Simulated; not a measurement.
# Cu3B: from a trial structure to a relaxed crystal

All numbers below come from an electronic-structure code, DFT PBE, scalar-relativistic, plane waves, PAW.

Cu3B was placed on the Cu3Au (L1_2) structure type (Pm-3m, No. 221), with B in place of Au, at a guessed volume.

Input of the last, converged step (default PAW datasets):

```yaml
crystal:
  lattice:
    - [3.4648016542, 0.0, 0.0]
    - [0.0, 3.4648016542, 0.0]
    - [0.0, 0.0, 3.4648016542]
  atoms:
    - { symbol: Cu, position: [0.0, 0.5, 0.5] }
    - { symbol: Cu, position: [0.5, 0.0, 0.5] }
    - { symbol: Cu, position: [0.5, 0.5, 0.0] }
    - { symbol: B, position: [0.0, 0.0, 0.0] }
basis:
  ecutwfc: 420
kpoints:
  mp_grid: { grid: [14, 14, 14] }
hamiltonian:
  xc: pbe
scf:
  occupations: { method: gaussian, width: 0.1 }
output:
  forces: true
  stress: true
  eigenvalues: true
  write_density: true
  write_potential: true
  elf: true
  volumetric_format: npy
relax:
  adjacent_minimum: "off"
  f_tol: 0.01
  max_steps: 80
  cell: { stress_tol: 0.05 }
```

Launched as:

```bash
dft run input.yaml --threads 1 --pin off --max-ram 2560MiB --backend cpu --events-out ev --progress --plain --runs-dir out
```

The run took 34 s on 1 thread of Arm Neoverse V2, on a shared host, peak memory 0.42 GiB.

The program printed at the end:

```
SCF converged after 8 iterations
Free energy (F): -20029.717903 eV
Harris-Foulkes:  -20029.717903 eV  (|F-HF|=1.09e-11)
Internal energy: -20029.710727 eV  (E = F + TS)
E sigma→0 (E₀):  -20029.714315 eV
Entropy (-TS):   -0.007176 eV (-1.794 meV/atom)
Fermi energy:    16.426651 eV
--- Per-component energies (eV) ---
  E_band       = -1092.256014
  E_kinetic    = 941.278095
  E_local      = -13151.776805  (includes V_loc(G=0)·N_el)
  E_nonlocal   = 1177.370767
  E_hartree    = 5837.205163
  E_xc         = -300.301142
  E_vxc        = -384.390836  (∫ρ·V_xc dr)
  E_paw        = -5062.291175  (= ΣΔE_a)
  E_vpaw       = -1349.148349  (= ΣTr[D̂ρ^β])
  E_aug_tail   = 0.000785  (compensation charges beyond the density's cutoff)
  E_ewald      = -9471.196415
  E_smearing   = -0.007176  (= −TS)
  E_closure    = 0.000000  (closes the sum)
  Σ components = -20029.717903   (vs F -20029.717903, Δ=0.00e0)
--- Forces (eV/Å), atoms counted from 1 ---
  atom   1  Cu     0.00000000     0.00000000     0.00000000
  atom   2  Cu     0.00000000     0.00000000     0.00000000
  atom   3  Cu     0.00000000     0.00000000     0.00000000
  atom   4  B      0.00000000     0.00000000     0.00000000
  max |Σ_I F_I| component: 1.64e-28 eV/Å
--- Stress (GPa, compression-positive) ---
        0.000311       0.000000       0.000000
        0.000000       0.000311       0.000000
        0.000000       0.000000       0.000311
  P = ⅓ Tr σ = 0.0003 GPa (0.003 kbar)
--- Relaxed structure (3 steps of the walk, 3 accepted, 1 SCFs on fresh bases) ---
  F+E_penalty+E_count = -20029.71790301 eV   max|allowed force component| = 1.106e-28 eV/Å   (the final SCF, on the basis selected at the relaxed cell)
  cell:  # Å, volume = 41.6335 Å³
    - [3.465887, 0.000000, 0.0]
    - [0.000000, 3.465887, 0.000000]
    - [0.0, 0.000000, 3.465887]
  atoms:
    - { symbol: Cu, position: [0.000000, 0.500000, 0.500000] }
    - { symbol: Cu, position: [0.500000, 0.000000, 0.500000] }
    - { symbol: Cu, position: [0.500000, 0.500000, 0.000000] }
    - { symbol: B, position: [0.000000, 0.000000, 0.000000] }
```

Total energies depend on the potentials used, so only differences within one code and one set of settings carry meaning.

The result has space group Pm-3m (No. 221). Cu has 4 B at 2.45 Å and 8 Cu at 2.45 Å; around B lie 12 Cu at 2.45 Å.

Against the elements it lies at 0.43 eV/atom. Energies over the elements count from the elements' standard structures at the same level, with no empirical corrections.

The k mesh leaves about 4 meV/atom of noise in metals.

Symmetry constrained the relaxation, so the result can be a saddle point.